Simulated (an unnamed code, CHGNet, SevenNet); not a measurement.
## How the lattice parameter a of Zn3P2 (P4₂/nmc, No. 137) moves with the method

No measured value is used here.

```tsv
level (code)	value (Å)
CHGNet 0.3.0	8.090
CHGNet-r²SCAN	7.970
SevenNet-l3i5	8.108
LDA (unnamed code)	7.892
PBE-D3(BJ) (unnamed code)	[?]
r²SCAN+rVV10 (unnamed code)	[?]
```

Question: What belongs in the gaps?

Answer: 
- PBE-D3(BJ) (unnamed code), value (Å): 7.992
- r²SCAN+rVV10 (unnamed code), value (Å): 8.000

CHGNet 0.3.0, CHGNet-r²SCAN, SevenNet-l3i5, PBE-D3(BJ): the relaxation could not lower the start's symmetry, so the cell can be a saddle point above a distorted one. Cutoffs differ between the levels. The unnamed code's density-functional and Hartree–Fock values are scalar-relativistic unless marked +SOC, with PAW data made under PBE.

Machine-learned potentials (CHGNet 0.3.0, CHGNet-r²SCAN, SevenNet-l3i5) are trained on DFT data: a solid inside that data is no test of them.
